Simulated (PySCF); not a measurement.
A molecule has these computed properties:

highest occupied level (CAM-B3LYP/def2-TZVPD, PySCF; gas phase, geometry ωB97X-D3(BJ)/def2-SVP): -10.63 eV
orbital gap (HF/def2-TZVPD, PySCF; gas phase, geometry B3LYP-D3(BJ)/def2-SVP): 12.34 eV
mean static polarisability (HF/def2-TZVPD, PySCF; gas phase, geometry B3LYP-D3(BJ)/def2-SVP): 66.3 bohr³
highest occupied level (HF/def2-TZVPD, PySCF; gas phase, geometry B3LYP-D3(BJ)/def2-SVP): -12.49 eV
mean static polarisability (CAM-B3LYP/def2-TZVPD, PySCF; gas phase, geometry ωB97X-D3(BJ)/def2-SVP): 75.0 bohr³
orbital gap (CAM-B3LYP/def2-TZVPD, PySCF; gas phase, geometry ωB97X-D3(BJ)/def2-SVP): 8.27 eV
dipole moment (CAM-B3LYP/def2-TZVPD, PySCF; gas phase, geometry ωB97X-D3(BJ)/def2-SVP): 0.00 D
dipole moment (HF/def2-TZVPD, PySCF; gas phase, geometry B3LYP-D3(BJ)/def2-SVP): 0.00 D

Question: To which candidate do these values belong?
(A) Cl2Sc+ (SMILES [Cl][Sc+][Cl])
(B) CH3Cl2Si+ (SMILES C[Si+](Cl)Cl)
(C) HCl (SMILES Cl)
(D) Cl3Sc (SMILES [Cl][Sc]([Cl])[Cl])

Answer: D, Cl3Sc (SMILES [Cl][Sc]([Cl])[Cl]). The planar B3LYP-D3(BJ)/def2-SVP geometry behind its HF values is not a minimum. The others differ: CH3Cl2Si+ (SMILES C[Si+](Cl)Cl) has highest occupied level -16.58 eV (CAM-B3LYP/def2-TZVPD, PySCF; gas phase, geometry r2SCAN-D4/def2-SVP) and mean static polarisability 57.2 bohr³ (CAM-B3LYP/def2-TZVPD, PySCF; gas phase, geometry r2SCAN-D4/def2-SVP); HCl (SMILES Cl) has dipole moment 1.19 D (HF/def2-TZVPD, PySCF; gas phase, geometry PBE0-D3(BJ)/def2-TZVPD) and dipole moment 1.13 D (CAM-B3LYP/def2-TZVPD, PySCF; gas phase, geometry B3LYP-D3(BJ)/def2-TZVPD); Cl2Sc+ (SMILES [Cl][Sc+][Cl]) has mean static polarisability 44.8 bohr³ (HF/def2-TZVPD, PySCF; gas phase, geometry PBE0-D3(BJ)/def2-TZVP) and highest occupied level -17.47 eV (HF/def2-TZVPD, PySCF; gas phase, geometry PBE0-D3(BJ)/def2-TZVP).
